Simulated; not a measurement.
CH₅N, charge -1, doublet, at the geometry of the source list (a state made from the parent by changing its charge; the spin is typed, not shown lowest) (a gas-phase anion, which may not be bound at this level), atoms displaced at random by about 0.08 Å a coordinate; PBE0/STO-3G, gradient.

The program was given this input:
Input:
```yaml
crystal:
  periodic: [false, false, false]
  atoms:
    - {symbol: C, position_ang: [-0.47945053, 0.09558191, 0.06274329]}
    - {symbol: N, position_ang: [0.69698969, -0.19086330, -0.28487260]}
    - {symbol: H, position_ang: [-1.11839600, -0.78087339, -0.66346085]}
    - {symbol: H, position_ang: [-0.92812283, 1.11703751, -0.19476054]}
    - {symbol: H, position_ang: [-0.84474161, -0.27949632, 0.99709877]}
    - {symbol: H, position_ang: [1.08546596, -1.05224599, 0.09227470]}
    - {symbol: H, position_ang: [1.27794439, 0.51189101, 0.18369798]}
basis:
  gaussian:
    orbitals: STO-3G
hamiltonian:
  xc: pbe0
total_charge: -1
magnetization: {spin_polarized: true, initial_magnetization: 1}
output: {forces: true}
```

Problem. What does the program print? Leave out banner, timings and long lists.

Solution. 
```
Functional definition: PBE0
207 factors; integrals over basis functions are off by at most 3.3e-5 eV
mean field evaluation 1: about -2556.6562 eV, gradient 1.1e1 eV
mean field evaluation 2: about -2557.3270 eV, gradient 9.3e0 eV
mean field evaluation 4: about -2558.0802 eV, gradient 7.2e-1 eV
mean field evaluation 8: about -2558.1143 eV, gradient 2.2e-2 eV
mean field -2558.11432883 eV, -94.0089676324 hartree, gradient 4.3e-5 eV, S^2 0.753622; 0 other end points of the search recorded, 0 dependent functions left out
the calculation of the forces begins
reference -2558.11434019 eV, -94.0089680499 hartree; 10, 9 occupied and 5, 6 virtual orbitals, 207 factors
Total energy: -2558.11434019 eV, -94.0089680499 hartree
Atom 0 at    -0.479451     0.095582     0.062743 Å, force    -8.258399     4.292882     5.005038 eV/Å
Atom 1 at     0.696990    -0.190863    -0.284873 Å, force     8.025118     1.449326    -4.692453 eV/Å
Atom 2 at    -1.118396    -0.780873    -0.663461 Å, force    -4.097402    -3.028881    -3.636705 eV/Å
Atom 3 at    -0.928123     1.117038    -0.194761 Å, force    -1.646444    -0.283855    -1.193064 eV/Å
Atom 4 at    -0.844742    -0.279496     0.997099 Å, force    -0.429553     0.504483     2.034764 eV/Å
Atom 5 at     1.085466    -1.052246     0.092275 Å, force     2.027733    -4.364039     0.830359 eV/Å
Atom 6 at     1.277944     0.511891     0.183698 Å, force     4.378947     1.430084     1.652060 eV/Å
Dipole moment:     0.480018     0.090789     0.360276 e Å
```
